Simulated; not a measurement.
Program: an electronic-structure code.

The input (input.yaml):

```yaml
crystal:
  periodic: [false, false, false]
  atoms:
    - { symbol: Al, position_ang: [0.374323, -0.290733, -0.100739] }
    - { symbol: H, position_ang: [0.768399, -0.340979, 1.470078] }
    - { symbol: O, position_ang: [1.556295, -0.664955, -1.23108] }
    - { symbol: H, position_ang: [1.417163, -0.905396, -2.199485] }
    - { symbol: O, position_ang: [-1.228054, 0.011039, -0.578001] }
    - { symbol: H, position_ang: [-2.034138, 0.361112, -0.242937] }
basis:
  gaussian: { orbitals: def2-SVP }
hamiltonian:
  xc: b3lyp
  dispersion: d4
md:
  timestep: 0.5
  n_steps: 25
  ensemble: berendsen
  temperature: 500.0
  initial_velocities: maxwell_boltzmann
  seed: 655478
  friction: 0.005
```

Launched with:

```bash
$ dft run input.yaml --threads 1 --pin off --max-ram 2048MiB --backend cpu --events-out ev --progress --plain --runs-dir out
```

**Question.** Does this input run?

**Answer.** The input was rejected before any iteration.

```
Error: YAML parse error: error: line 18 column 13: unknown variant `berendsen`, expected one of nve, nve_milne, nvt_langevin, nvt_nose_hoover, npt_langevin
  --> <input>:18:13
   |
16 |   timestep: 0.5
17 |   n_steps: 25
18 |   ensemble: berendsen
   |             ^ unknown variant `berendsen`, expected one of nve, nve_milne, nvt_langevin, nvt_nose_hoover, npt_langevin
19 |   temperature: 500.0
20 |   initial_velocities: maxwell_boltzmann
```

The B3LYP-D4/def2-SVP dynamics run behind this (6 atoms in its input) lasted 0.02 s of wall time on one thread of Arm Neoverse V1. The host was shared, so the time is rough. The program was a development build.
